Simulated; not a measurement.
A geometry optimisation was started from the structure below. SH2, start shape: linear.

```xyz
3

S      0.0000     0.0000     0.0000
H      0.0000     0.0000     1.3749
H      0.0000     0.0000    -1.3749
```
Charge 0, spin multiplicity 1.

Task: Describe the outcome of relaxing it with frozen-core CCSD(T)/def2-TZVP, restricted.

Result: After 4 energy evaluations the energy has fallen by 8.09 kJ/mol and the intended bonds are there, in a shape that is linear. The end point (D∞h): saddle of order 2, 1867i, 1867i cm⁻¹. The lowest imaginary mode moves mainly H2, H3. The symmetry of the start probably held the run here.
Pushed off the saddle, the structure relaxes by a further 295.0 kJ/mol and now the bonds are those of the previous point, in a shape that is bent, 93° (now against before: sorted bond angles differing by up to 87°). The end point (C2v): minimum.

Final distances S1–H2 1.341 Å, S1–H3 1.341 Å; angles at S1 93°.

At the first point: The log notes that the restricted HF determinant, a minimum among restricted ones, is lowered by spin polarisation, as is common in HF with low-lying triplets, stretched bonds or diradicals. Bonds are judged by distance (1.2 times the sum of covalent radii, 1.32 for bridging hydrogen, 1.5 where pieces are held stiffly; atoms across a flat four-ring of two O, N, S or halogen bridges, and doubly bridged s-block atoms, are not joined).

The first relaxation and Hessian took around 10 core-seconds (rough).
